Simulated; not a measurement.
Input file:

```yaml
crystal:
  periodic: [false, false, false]
  atoms:
    - {symbol: B, position_ang: [0.000000, -0.152314, 1.856517]}
    - {symbol: P, position_ang: [0.000000, -0.003249, -0.673894]}
    - {symbol: H, position_ang: [0.000000, 1.733544, 0.795889]}
basis:
  gaussian: {orbitals: 6-31G, fitting: {mean_field: def2-universal-jkfit}}
magnetization: {spin_polarized: false, initial_magnetization: 1}
correlation: {active_space: {window: {electrons: 3, orbitals: 3}, states: [{multiplicity: 2, weights: [1, 1]}], root: 5}}
```

```sh
$ dft run in.yaml --threads 1 --pin off --events-out ev --progress --plain --max-ram 2393MiB
```

(1) How does this run end?

Results:

(1) Refused. The input was made wrong on purpose (root beyond the states), so the run isn't a sound calculation of what was asked.
```
Error: the active space averages no state 5, counted from zero
```

The run behind this (3 atoms in its input) lasted 0.03 s of wall time on one thread of Arm Neoverse V1. The host was shared, and the program was a development build.
